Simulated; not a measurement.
## Loss of H2: C4H7N → C4H5N + H2

Species: C4H7N (1-pyrroline) `C1=NCCC1`, singlet; C4H5N `C=CCC#N`, singlet; H2 (hydrogen), singlet. 

Shapes, held fixed at every level: PBE0-D4/def2-TZVP. Flexible molecules stand in one conformer, not always the lowest. Programs: an electronic-structure code. Electronic energies: no zero-point or thermal term.

```json
{"level": "HF/def2-TZVPP", "kind": "Hartree–Fock", "ΔE (kJ/mol)": "+108.4", "less CCSD(T)/CBS estimate": "-21.7", "core time (sum over the molecules)": "–"}
{"level": "PBE0-D4/def2-TZVPP", "kind": "global hybrid", "ΔE (kJ/mol)": "+168.4", "less CCSD(T)/CBS estimate": "+38.3", "core time (sum over the molecules)": "17 s"}
{"level": "wB97M-V/def2-TZVPP", "kind": "range-separated hybrid", "ΔE (kJ/mol)": "+138.8", "less CCSD(T)/CBS estimate": "+8.7", "core time (sum over the molecules)": "65 s"}
{"level": "wB97X-V/def2-TZVPP", "kind": "range-separated hybrid", "ΔE (kJ/mol)": "+154.3", "less CCSD(T)/CBS estimate": "+24.2", "core time (sum over the molecules)": "45 s"}
{"level": "B2PLYP/def2-TZVPP", "kind": "double hybrid", "ΔE (kJ/mol)": "+117.0", "less CCSD(T)/CBS estimate": "-13.1", "core time (sum over the molecules)": "35 s"}
{"level": "MP2/def2-TZVPP", "kind": "perturbation theory", "ΔE (kJ/mol)": "+125.1", "less CCSD(T)/CBS estimate": "-5.0", "core time (sum over the molecules)": "–"}
{"level": "CCSD(T)/CBS estimate", "kind": "coupled cluster or CI", "ΔE (kJ/mol)": "+130.1", "less CCSD(T)/CBS estimate": "0.0", "core time (sum over the molecules)": "16 min"}
```

The highest level, CCSD(T)/CBS estimate, gives ΔE = +130.1 kJ/mol; the levels span +108.4 to +168.4. The column of differences is taken from that level and isn't an error. No measured value is set beside it here. The CBS estimate extrapolates MP2 from def2-TZVPP and def2-QZVPP and adds CCSD(T) − MP2 in the triple-zeta set, cores frozen; for H2 it overshoots the exact energy by about 1 mEh. Core time is wall time times threads, on shared x86 and Arm servers, and rough.

Time and hardware: 18 of the runs behind this (inputs of 2 to 12 atoms) took 0.05 s to 2.5 min of wall time each (median 5.7 s), on 1 to 4 threads of Arm Neoverse V2 or Intel Xeon 6975P-C (Granite Rapids), where recorded. Of these: PBE0-D4/def2-TZVPP single point (3 runs), 0.05 to 3.7 s each on 2 to 4 threads; CCSD(T)/def2-TZVPP single point (3 runs), 0.1 s to 2.5 min each on 2 to 4 threads. This isn't a like-for-like benchmark. Some hosts were shared, so the times are rough. The program was a development build.
